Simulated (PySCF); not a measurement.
Metal–ligand bonds in Zn(CH3)1–Y. Gas-phase values, no solvent. One relaxed conformer stands for each flexible species; it need not be the lowest. Multiplicities are imposed; where one is given, others were not computed. Strings in code marks are SMILES.

Quantity: electronic energy of homolysis of the metal–ligand bond (relaxed doublet parts, no counterpoise, zero-point or spin–orbit term), in eV.

A: NH2: [Zn(CH3)(NH2)]
B: N(CH3)2: [Zn(CH3)(N(CH3)2)]
C: SH: [Zn(CH3)(SH)]
D: CH3: [Zn(CH3)2]
E: OCH3: [Zn(CH3)(OCH3)]

Problem. Put the candidates in order of electronic energy of homolysis of the metal–ligand bond (relaxed doublet parts, no counterpoise, zero-point or spin–orbit term), lowest first, for B3LYP-D3(BJ)/def2-TZVP // PBE-D3(BJ)/def2-SVP (PySCF).

Solution. B (2.82 eV), D (3.04 eV), A (3.52 eV), E (3.57 eV), C (3.59 eV)
